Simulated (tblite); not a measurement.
Species: C4H8ClF.
Atom-mapped SMILES: `[CH3:1][C:2]([CH3:3])([F:4])[CH2:5][Cl:6]` (hydrogens: H7, H8, H9 on C1; H10, H11, H12 on C3; H13, H14 on C5)

Computed with GFN2-xTB (tblite), gas phase: Langevin dynamics at 300 K from the optimised GFN2-xTB geometry, time step 0.5 fs, friction 0.01 fs⁻¹, 2000 steps. The instantaneous temperature is 2·E(kin)/(3Nk) with all 3N coordinates.

| t (fs) | T (K) | E(pot) above start (eV) | C1–C2 (Å) | C2–C3 (Å) | C2–F4 (Å) | C2–C5 (Å) | C5–Cl6 (Å) | C1–H7 (Å) | C1–C2–C5–Cl6 (°) |
| --- | --- | --- | --- | --- | --- | --- | --- | --- | --- |
| 0 | 232 | 0.000 | 1.522 | 1.522 | 1.399 | 1.532 | 1.773 | 1.087 | 64 |
| 50 | 211 | 0.305 | 1.498 | 1.535 | 1.390 | 1.510 | 1.800 | 1.064 | 65 |
| 100 | 242 | 0.374 | 1.499 | 1.523 | 1.434 | 1.561 | 1.773 | 1.100 | 56 |
| 150 | 254 | 0.413 | 1.547 | 1.524 | 1.419 | 1.547 | 1.846 | 1.073 | 59 |
| 200 | 296 | 0.601 | 1.466 | 1.567 | 1.376 | 1.547 | 1.759 | 1.131 | 78 |
| 250 | 301 | 0.399 | 1.534 | 1.481 | 1.393 | 1.498 | 1.807 | 1.044 | 77 |
| 300 | 246 | 0.460 | 1.508 | 1.482 | 1.394 | 1.509 | 1.753 | 1.146 | 81 |
| 350 | 201 | 0.516 | 1.536 | 1.533 | 1.414 | 1.504 | 1.760 | 1.042 | 63 |
| 400 | 202 | 0.421 | 1.533 | 1.526 | 1.386 | 1.560 | 1.764 | 1.119 | 61 |
| 450 | 320 | 0.384 | 1.561 | 1.517 | 1.393 | 1.515 | 1.808 | 1.100 | 57 |
| 500 | 246 | 0.442 | 1.468 | 1.573 | 1.437 | 1.580 | 1.741 | 1.079 | 63 |
| 550 | 293 | 0.466 | 1.541 | 1.531 | 1.373 | 1.554 | 1.751 | 1.108 | 63 |
| 600 | 434 | 0.469 | 1.543 | 1.540 | 1.468 | 1.484 | 1.790 | 1.055 | 62 |
| 650 | 223 | 0.439 | 1.530 | 1.543 | 1.434 | 1.550 | 1.753 | 1.126 | 62 |
| 700 | 270 | 0.382 | 1.559 | 1.490 | 1.371 | 1.539 | 1.766 | 1.069 | 83 |
| 750 | 421 | 0.544 | 1.442 | 1.566 | 1.404 | 1.495 | 1.793 | 1.108 | 76 |
| 800 | 394 | 0.511 | 1.460 | 1.490 | 1.397 | 1.512 | 1.727 | 1.145 | 61 |
| 850 | 224 | 0.640 | 1.521 | 1.542 | 1.383 | 1.582 | 1.652 | 1.072 | 52 |
| 900 | 334 | 0.608 | 1.550 | 1.572 | 1.396 | 1.545 | 1.752 | 1.111 | 58 |
| 950 | 310 | 0.444 | 1.545 | 1.526 | 1.400 | 1.488 | 1.852 | 1.117 | 69 |
| 1000 | 145 | 0.582 | 1.599 | 1.523 | 1.458 | 1.525 | 1.812 | 1.066 | 66 |

Task: From 500 fs on, how do temperature and potential energy compare with equipartition?

Result: The mean temperature of these 11 frames is 300 K against the target 300 K, and the mean potential energy 0.50 eV against 36 × kT/2 = 0.47 eV for 36 classical harmonic modes. For 14 atoms in a canonical ensemble the temperature itself scatters by T·√(2/(3N)) = 65 K; here its standard deviation is 86 K. The whole run lasts only 10 friction times of 100 fs, so these averages carry a wide statistical error.

Task: What are the kinetic and total energies of the listed frame with the highest potential energy?

Result: The one at 850 fs, 0.640 eV above the start. Its kinetic energy is 3NkT/2 = 0.405 eV at 224 K, so the sum is 1.05 eV; over the listed frames the sum runs from 0.42 to 1.31 eV, since the thermostat adds and removes energy.

Task: How much do the listed bonds fluctuate from 500 fs on?

Result: 
| bond | at the start (Å) | mean (Å) | standard deviation (Å) |
| --- | --- | --- | --- |
| C1–C2 | 1.522 | 1.523 | 0.045 |
| C2–C3 | 1.522 | 1.536 | 0.027 |
| C2–F4 | 1.399 | 1.411 | 0.032 |
| C2–C5 | 1.532 | 1.532 | 0.033 |
| C5–Cl6 | 1.773 | 1.763 | 0.049 |
| C1–H7 | 1.087 | 1.096 | 0.028 |

The motion is classical and holds no zero-point motion.

What follows is the cost of the whole dynamics run. Time: 28 s; peak memory 0.18 GiB. Hardware: Intel Xeon at 2.50 GHz, one thread, shared host with 64 logical CPUs at a one-minute load of 60.
